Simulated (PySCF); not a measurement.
Isomers of C10H9N, mass 143.073 u with the commonest isotopes. Method used: PBE0-D3(BJ)/def2-SVP geometry optimisation, gas phase in PySCF 2.14.0. One conformer each, none proved a minimum here; rigid rotors.

Task: Order these by rotational constant C, largest first.
A. `[cH:1]1[cH:2][cH:3][c:4](-[n:5]2[cH:6][cH:7][cH:8][cH:9]2)[cH:10][cH:11]1` with C3–C4–N5–C6 145°
B. 8-methylisoquinoline, `Cc1cccc2ccncc12`
C. `[N:1]#[C:2]/[CH:3]=[CH:4]\[C@:5]12[CH:6]=[CH:7][C@H:8]([CH:9]=[CH:10]1)[CH2:11]2` with C3–C4–C5–C6 64°

Result: C (819.0 MHz), B (717.8 MHz), A (605.2 MHz).

Task: Order these by rotational constant A, largest first.
A. `[N:1]#[C:2]/[CH:3]=[CH:4]\[C@:5]12[CH:6]=[CH:7][C@H:8]([CH:9]=[CH:10]1)[CH2:11]2` with C3–C4–C5–C6 64°
B. 8-methylisoquinoline, `c1c2c(cccc2ccn1)C`
C. `[cH:1]1[cH:2][cH:3][c:4](-[n:5]2[cH:6][cH:7][cH:8][cH:9]2)[cH:10][cH:11]1` with C3–C4–N5–C6 145°

Result: C (3521 MHz), A (2316 MHz), B (1916 MHz).

Task: Order these by rotational constant B, largest first.
A. `[N:1]#[C:2]/[CH:3]=[CH:4]\[C@:5]12[CH:6]=[CH:7][C@H:8]([CH:9]=[CH:10]1)[CH2:11]2` with C3–C4–C5–C6 64°
B. `[cH:1]1[cH:2][cH:3][c:4](-[n:5]2[cH:6][cH:7][cH:8][cH:9]2)[cH:10][cH:11]1` with C3–C4–N5–C6 145°
C. `CC1=C2C=NC=CC2=CC=C1` (8-methylisoquinoline)

Result: C (1140 MHz), A (873.2 MHz), B (705.4 MHz).

| SMILES | point group | Ia (u·Å²) | Ib (u·Å²) | Ic (u·Å²) | κ | μa (D) | μb (D) | μc (D) |
| --- | --- | --- | --- | --- | --- | --- | --- | --- |
| Cc1cccc2ccncc12 | Cs | 263.73 | 443.46 | 704.03 | -0.30 | 2.15 | 1.04 | 0.00 |
| N#C/C=C\[C@]12C=C[C@H](C=C1)C2 | Cs | 218.17 | 578.80 | 617.09 | -0.93 | 2.26 | 3.02 | 0.01 |
| c1ccc(-n2cccc2)cc1 | C2 | 143.52 | 716.41 | 835.05 | -0.93 | 1.55 | 0.00 | 0.00 |

Run times: 3 timed runs behind this (PBE0-D3(BJ)/def2-SVP geometry optimisation; inputs of 20 atoms) took 55 s to 2.1 min of wall time each, on 1 to 2 threads of AMD EPYC 9R45 or Intel Xeon Platinum 8488C. The hosts were shared with other jobs, which can slow a run.
